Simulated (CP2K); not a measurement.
# A workflow on CH3FSi (SMILES F[C][SiH3])

We compute a geometry optimisation (PM3), then the harmonic vibrations of CH3FSi. 

The results are computed with CP2K 2026.2.

3 further runs of the same task are left out: 3 set aside as unsound or not needed.

## 1. The system as given

The species is CH3FSi (6 atoms), meant as a triplet with charge 0. As SMILES, `F[C][SiH3]`. The shape is that of a GFN2-xTB optimisation. The run starts from this shape.

Bond lengths: F1–C2 1.318 Å, C2–Si3 1.844 Å, Si3–H4 1.469 Å, Si3–H5 1.456 Å, Si3–H6 1.470 Å. Angles: F1–C2–Si3 128.5°, C2–Si3–H4 110.9°, C2–Si3–H5 103.6°, C2–Si3–H6 110.8°, H4–Si3–H5 111.6°, H4–Si3–H6 108.3°, H5–Si3–H6 111.7°.

## 2. A structure relaxation at PM3 (run 1)

Input file job.inp:

```
&GLOBAL
 PROJECT_NAME job
 RUN_TYPE GEO_OPT
 PRINT_LEVEL LOW
&END GLOBAL

&MOTION
 &GEO_OPT
  OPTIMIZER LBFGS
  MAX_ITER 100
  MAX_FORCE 1.0E-04
  RMS_FORCE 6.7E-05
 &END GEO_OPT
 &PRINT
  &TRAJECTORY
   &EACH
    GEO_OPT 1
   &END EACH
  &END TRAJECTORY
  &FORCES ON
   &EACH
    GEO_OPT 1
   &END EACH
  &END FORCES
  &RESTART OFF
  &END RESTART
  &RESTART_HISTORY OFF
  &END RESTART_HISTORY
 &END PRINT
&END MOTION

&FORCE_EVAL
 METHOD QS
 &DFT
  CHARGE 0
  MULTIPLICITY 3
  UNRESTRICTED_KOHN_SHAM T
  # Quickstep
  &QS
   METHOD PM3
   EPS_DEFAULT 1.0E-10
   &SE
    &COULOMB
     CUTOFF [angstrom] 50
     RC_RANGE [angstrom] 0
    &END COULOMB
    &EXCHANGE
     CUTOFF [angstrom] 50
     RC_RANGE [angstrom] 0
    &END EXCHANGE
   &END SE
  &END QS
  # no periodic images
  &POISSON
   PERIODIC NONE
   POISSON_SOLVER ANALYTIC
  &END POISSON
  &SCF
   SCF_GUESS ATOMIC
   EPS_SCF 1.0E-07
   MAX_SCF 100
   ADDED_MOS 2
   &DIAGONALIZATION
    ALGORITHM STANDARD
   &END DIAGONALIZATION
   &MIXING
    METHOD DIRECT_P_MIXING
    ALPHA 0.4
   &END MIXING
  &END SCF
  &PRINT
   &MOMENTS
    PERIODIC F
    REFERENCE COM
    MAX_MOMENT 1
   &END MOMENTS
   &MULLIKEN OFF
   &END MULLIKEN
   &HIRSHFELD OFF
   &END HIRSHFELD
  &END PRINT
 &END DFT
 # atoms, cell and kinds
 &SUBSYS
  &CELL
   ABC [angstrom] 12.2 13.3 12.3
   PERIODIC NONE
  &END CELL
  &COORD
   F      0.224090    -1.972460     1.187430
   C      0.716820    -1.061660     0.372510
   Si    -0.092860     0.468300    -0.264490
   H     -1.296310     0.138890    -1.040580
   H      0.933630     1.077090    -1.098720
   H     -0.485360     1.349840     0.843840
  &END COORD
  &TOPOLOGY
   &CENTER_COORDINATES
   &END CENTER_COORDINATES
  &END TOPOLOGY
 &END SUBSYS
&END FORCE_EVAL
```

Started as:

```bash
$ OMP_NUM_THREADS=1 cp2k.psmp -i job.inp -o job.out
```

The log of the run:

```text
CP2K| version string:                                       CP2K version 2026.2
[...]
 GLOBAL| Method name                                                        CP2K
[...]
 GLOBAL| Run type                                                        GEO_OPT
[...]
                             - Atoms:                                          6
[...]
                             - Spherical basis functions:                     15
[...]
 Number of electrons:                                                         10
[...]
     1 P_Mix/Diag. 0.40E+00    0.0     0.40287881       -21.7694595786 -2.18E+01
[...]
  *** SCF run converged in    27 steps ***
[...]
 ENERGY| Total FORCE_EVAL ( QS ) energy [hartree]            -24.793178239785792
[...]
 OPT| Step number                                                              1
[...]
 OPT| Total energy [hartree]                                      -24.7961903064
[...]
 OPT| Step number                                                             15
[...]
 OPT| Total energy [hartree]                                      -24.8046893703
[...]
 OPT| Step number                                                             16
[...]
 OPT| Total energy [hartree]                                      -24.8046897054
[...]
 ***                    GEOMETRY OPTIMIZATION COMPLETED                      ***
[...]
    19 DIIS/Diag.  0.50E-07    0.0     0.00000008       -24.8046897054 -4.97E-14
  *** SCF run converged in    19 steps ***
  Core-core repulsion energy [eV]:                            659.09843028133378
  Core Hamiltonian energy [eV]:                             -1098.29752942092864
  Two-electron integral energy [eV]:                         -471.54166775591875
  Electronic energy [eV]:                                   -1334.06836329888802
  Total energy [eV]:                                         -674.96993301755413
  Atomic reference energy [eV]:                               675.46320607684584
  Heat of formation [kcal/mol]:                                11.37514787923294
[...]
 SE_DIPOLE| Moment [Debye]          0.67629268      -1.46130750       0.64918917
 SE_DIPOLE| Derivative [a.u.]       0.00000000       0.00000000       0.00000000
 ENERGY| Total FORCE_EVAL ( QS ) energy [hartree]            -24.804689705442058
[...]
```

Wall time 1.4 s (1 thread of Arm Neoverse V1, shared host).

The path in brief:

```csv
step,energy from the first frame kept (eV),largest force (eV/Å)
1,0.0000,1.8089
2,-0.0746,1.4125
3,-0.1556,0.9638
4,-0.1789,0.7760
5,-0.2040,0.2142
6,-0.2092,0.1648
7,-0.2183,0.2859
8,-0.2221,0.2475
9,-0.2266,0.1465
10,-0.2281,0.0739
11,-0.2297,0.0823
12,-0.2310,0.0364
13,-0.2312,0.0282
14,-0.2313,0.0302
15,-0.2313,0.0378
16,-0.2313,0.0037
17,-0.2313,0.0037
```

After the run. Bond lengths: F1–C2 1.288 Å, C2–Si3 1.713 Å, Si3–H4 1.496 Å, Si3–H5 1.496 Å, Si3–H6 1.496 Å. Angles: F1–C2–Si3 159.4°, C2–Si3–H4 110.4°, C2–Si3–H5 107.1°, C2–Si3–H6 110.4°, H4–Si3–H5 109.7°, H4–Si3–H6 109.5°, H5–Si3–H6 109.7°.

## 3. Vibrational wavenumbers at PM3 (run 2)

Input file job.inp:

```
&GLOBAL
   PROJECT_NAME job
   RUN_TYPE VIBRATIONAL_ANALYSIS
   PRINT_LEVEL LOW
&END GLOBAL

&FORCE_EVAL
   METHOD QS
   &DFT
      MULTIPLICITY 3
      UKS T
      &QS
         METHOD PM3
         EPS_DEFAULT 1.0E-10
         &SE
            &COULOMB
               CUTOFF [angstrom] 50
               RC_RANGE [angstrom] 0
            &END COULOMB
            &EXCHANGE
               CUTOFF [angstrom] 50
               RC_RANGE [angstrom] 0
            &END EXCHANGE
         &END SE
      &END QS
      &POISSON
         PERIODIC NONE
         POISSON_SOLVER ANALYTIC
      &END POISSON
      &SCF
         SCF_GUESS ATOMIC
         EPS_SCF 1.0E-08
         MAX_SCF 100
         ADDED_MOS 2
         &DIAGONALIZATION
            ALGORITHM STANDARD
         &END DIAGONALIZATION
         &MIXING
            METHOD DIRECT_P_MIXING
            ALPHA 0.4
         &END MIXING
      &END SCF
      &PRINT
         &MOMENTS
            PERIODIC F
            REFERENCE COM
            MAX_MOMENT 1
         &END MOMENTS
         &MULLIKEN OFF
         &END MULLIKEN
         &HIRSHFELD OFF
         &END HIRSHFELD
      &END PRINT
   &END DFT
   ! atoms, cell and kinds
   &SUBSYS
      &CELL
         ABC 12.3 13.5 12.3
         PERIODIC NONE
      &END CELL
      &COORD
         F      6.739170     4.878783     7.259539
         C      6.735330     5.957746     6.556600
         Si     6.165359     7.415646     5.861173
         H      4.970897     7.149908     5.000006
         H      7.275890     7.968786     5.026054
         H      5.801404     8.396991     6.930487
      &END COORD
      &TOPOLOGY
         &CENTER_COORDINATES
         &END CENTER_COORDINATES
      &END TOPOLOGY
   &END SUBSYS
&END FORCE_EVAL

! normal modes by finite differences
&VIBRATIONAL_ANALYSIS
   DX 0.01
   INTENSITIES T
   NPROC_REP 1
   &PRINT
      &PROGRAM_RUN_INFO ON
      &END PROGRAM_RUN_INFO
   &END PRINT
&END VIBRATIONAL_ANALYSIS
```

Started as:

```bash
$ OMP_NUM_THREADS=1 cp2k.psmp -i job.inp > job.out 2>&1
```

The log of the run:

```text
CP2K| version string:                                       CP2K version 2026.2
[...]
 GLOBAL| Method name                                                        CP2K
[...]
 GLOBAL| Run type                                           VIBRATIONAL_ANALYSIS
[...]
                             - Atoms:                                          6
[...]
                             - Spherical basis functions:                     15
[...]
  Dipole moment [Debye]
    X=    0.00106634 Y=   -0.00229021 Z=    0.00379963     Total=     0.00456282
 VIB|
[...]
 VIB|Frequency (cm^-1)  5.2357696106E+01    1.8769037509E+02    5.2444103573E+02
 VIB|IR int (KM/Mole)   7.6247672343E+00    1.5198700310E+00    3.0483019418E+01
[...]
 VIB|Frequency (cm^-1)  8.4597116945E+02    8.4618569157E+02    1.6992177360E+03
 VIB|IR int (KM/Mole)   4.3679807744E+00    2.8487286134E+00    5.3559301053E+01
[...]
 VIB|Frequency (cm^-1)  1.9187934591E+03    1.9254178050E+03    1.9433448022E+03
 VIB|IR int (KM/Mole)   6.9318251721E-02    9.3304845106E-01    2.1713457697E+00
[...]
```

Run time: 3.9 s. Hardware: 1 thread of Arm Neoverse V1, shared host.

## 4. Results

| quantity | value |
| --- | --- |
| run 1, PM3: total energy at the end | -24.80469 Eh |
| run 1, PM3: dipole moment | 1.74 D |
| run 1, PM3: heat of formation | 11.4 kcal/mol |
| run 2, PM3: lowest harmonic wavenumber | 52 cm⁻¹ |
| run 2, PM3: highest harmonic wavenumber | 1943 cm⁻¹ |
| run 2, PM3: zero-point energy | 70.9 kJ/mol |

What this shows: The optimisation (run 1, PM3) took 16 steps. All 12 modes (run 2, PM3) are real, so the shape is a minimum at this level.
